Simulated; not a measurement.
How far each method lies from UCCSDT(Q) for Ga₂PH (H-bridged), triplet

Geometry: displaced at random from a stationary point.

```xyz
4

Ga    0.0830    0.1529    1.9271
Ga   -0.0818   -0.3260   -0.6433
P    -0.0052    0.3521   -2.9014
H     0.0779    1.1508    0.3542
```

Basis cc-pVDZ. Correlated methods freeze the noble-gas cores and the filled d shells of p-block atoms, which leaves 12 electrons in 44 orbitals. R marks a restricted (for open shells ROHF) determinant, U an unrestricted one. No spin–orbit coupling is included, and no scalar relativity.

Full CI isn't at hand for all of this; UCCSDT(Q) serves as the reference, and is uncertain by about the last step of the cluster series. The frozen core follows each run's orbitals, which can shift R against U totals by a few meV for light atoms and by up to 0.1 eV past Ca.

Unrestricted rows (U) aren't spin-pure: their determinants' ⟨S²⟩ exceeds S(S+1) by up to 0.23, so they mix in states of higher spin.

The UHF ⟨S²⟩ is 2.227. The ⟨S²⟩ of the determinant under UCCSD is 2.022 and the T1 diagnostic (RCCSD) is 0.0263. The largest doubles amplitude (RCCSD) is 0.065. The T1 diagnostic (UCCSD) is 0.0225.

| level | E − E(UCCSDT(Q)) (kcal/mol) | share of correlation (%) | wall time |
| --- | --- | --- | --- |
| UHF | 148.04 | 2.40 | 43 s |
| UMP2 | 35.59 | 76.54 | – |
| UCCSD | 6.77 | 95.54 | – |
| UCCSD(T) | 1.62 | 98.93 | 93 s |
| UCCSDT | 0.42 | 99.73 | – |

The correlation energy at UCCSDT(Q), counted from RHF, is -6.577 eV. That run took 4.1 min on 1 thread of Intel Xeon Platinum 8375C, shared host.

Run but not shown, since their state or frozen core can't be matched to the reference's or they repeat it: RHF, RMP2, RCCSD, RCCSD(T), BCCD(T), RCCSDT, RCCSDT(Q).

Times hold each run's SCF and search for its determinant on a shared host, so for small cases they say little of a method's own cost; they ran on 1 thread of Intel Xeon Platinum 8375C.
